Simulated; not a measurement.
System: fcc Ag. Method: HSE06 (plane waves, PAW).

An unreconstructed slab of the (110) face, relaxed under r²SCAN and not again under HSE06 (forces up to 0.2 eV/Å remain), has 8 atoms, two equal faces of 11.912 Å² each and an energy of -60749.1607 eV. A bulk cell of 2 atoms with the same orientation and in-plane k mesh has -15187.6336 eV. Energies are extrapolated to zero smearing.

Numerical settings: plane-wave cutoff 500 eV, 6×10×1 k mesh (along the axes of the cell as run), Fermi–Dirac smearing 0.1 eV, scalar-relativistic PAW data made under PBE.

Worked out: γ = (E_slab − N E_bulk per atom)/2A = [-60749.1607 − 8 × (-15187.6336/2)]/(2 × 11.912) = 0.0577 eV/Å². With 16.022 J/m² per eV/Å² this is 0.92 J/m², or 0.69 eV per surface cell and face.

Note: exact exchange on metals is sensitive to the k mesh and can open a false gap; the run warned that its exchange threshold was loose for the stress.
